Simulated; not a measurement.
Breaking the Si1–O2 bond in SiO (multiplicity 1 held). Energies count from the point at 1.513 Å.


R- and RO- levels are restricted; in cc, def2 and unpolarised 6-31G sets they are followed outwards from rest. Unrestricted levels (U-) break spin symmetry where that is lower. Active spaces are followed from rest. Levels need not reach the same state.

Frozen-core correlation.

The values were computed with an electronic-structure code (Gaussian basis) for Hartree–Fock, density functionals and correlated methods. Each number belongs to the level named beside it.

```json
[
 {"level": "R-HF/cc-pV(T+d)Z", "energy at R = 6.053 Å (kcal/mol)": "228.21"},
 {"level": "R-r2SCAN/cc-pV(T+d)Z", "energy at R = 6.053 Å (kcal/mol)": "265.27"},
 {"level": "U-r2SCAN/cc-pV(T+d)Z", "energy at R = 6.053 Å (kcal/mol)": "187.61"},
 {"level": "R-wB97X-V/cc-pV(T+d)Z", "energy at R = 6.053 Å (kcal/mol)": "274.48"},
 {"level": "R-MP2/cc-pV(T+d)Z", "energy at R = 6.053 Å (kcal/mol)": "(withheld)"},
 {"level": "R-SCS-MP2/cc-pV(T+d)Z", "energy at R = 6.053 Å (kcal/mol)": "278.46"},
 {"level": "U-SCS-MP2/cc-pV(T+d)Z", "energy at R = 6.053 Å (kcal/mol)": "191.27"},
 {"level": "FIC-NEVPT4(SD) on CASSCF(10,8)/cc-pV(T+d)Z", "energy at R = 6.053 Å (kcal/mol)": "180.95"},
 {"level": "FIC-MRCISD+Q on CASSCF(10,8)/cc-pV(T+d)Z", "energy at R = 6.053 Å (kcal/mol)": "182.58"}
]
```

Some entries are withheld; supply them.


- R-MP2/cc-pV(T+d)Z, energy at R = 6.053 Å (kcal/mol): 292.08

Doubts at one or more of the structures used: a restricted determinant that unrestricted orbitals would lower (R-HF/cc-pV(T+d)Z, R-r2SCAN/cc-pV(T+d)Z, R-wB97X-V/cc-pV(T+d)Z, R-MP2/cc-pV(T+d)Z, R-SCS-MP2/cc-pV(T+d)Z); a spin-contaminated determinant (U-r2SCAN/cc-pV(T+d)Z, U-SCS-MP2/cc-pV(T+d)Z).

The program is a quantum-chemistry and plane-wave code.
